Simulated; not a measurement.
The input, for the program:

```yaml
crystal:
  periodic: [false, false, false]
  atoms:
    - {symbol: B, position_ang: [0.000000, -0.108054, 1.246684]}
    - {symbol: Al, position_ang: [0.000000, 0.084931, -0.443333]}
    - {symbol: H, position_ang: [0.000000, -1.114539, -1.504152]}
basis:
  gaussian: {orbitals: cc-pVDZ}
magnetization: {spin_polarized: false, initial_magnetization: 1}
correlation: {method: qcisd_t, electrons: outside_noble_gas}
accuracy: high
```

```sh
$ dft run in.yaml --threads 1 --pin off --events-out ev --progress --plain --max-ram 2393MiB
```

Q: One thing in this input was set wrong on purpose, beside settings that are merely unusual. What is the gravest fault, and what does the program do?

A: A method name that the input doesn't accept. How the run ends: refused.
```
Error: YAML parse error: error: line 10 column 23: unknown variant `qcisd_t`, expected one of mp2, rpa, ccsd, ccsd_t, bccd, bccd_t, ccsdt, ccsdt_q, ccsdt_q_b, ccsdtq, fci, sc_nevpt2, fic_nevpt4_sd, fic_mrcisd_q, fic_mrcisd_q_relaxed
  --> <input>:10:23
   |
 8 |   gaussian: {orbitals: cc-pVDZ}
 9 | magnetization: {spin_polarized: false, initial_magnetization: 1}
10 | correlation: {method: qcisd_t, electrons: outside_noble_gas}
   |                       ^ unknown variant `qcisd_t`, expected one of mp2, rpa, ccsd, ccsd_t, bccd, bccd_t, ccsdt, ccsdt_q, ccsdt_q_b, ccsdtq, fci, sc_nevpt2, fic_nevpt4_sd, fic_mrcisd_q, fic_mrcisd_q_relaxed
11 | accuracy: high
   |
```

The CCSD(T)/cc-pVDZ run behind this (3 atoms in its input) lasted 0.03 s of wall time on one thread of Arm Neoverse V1. The host was shared, and the program was a development build.
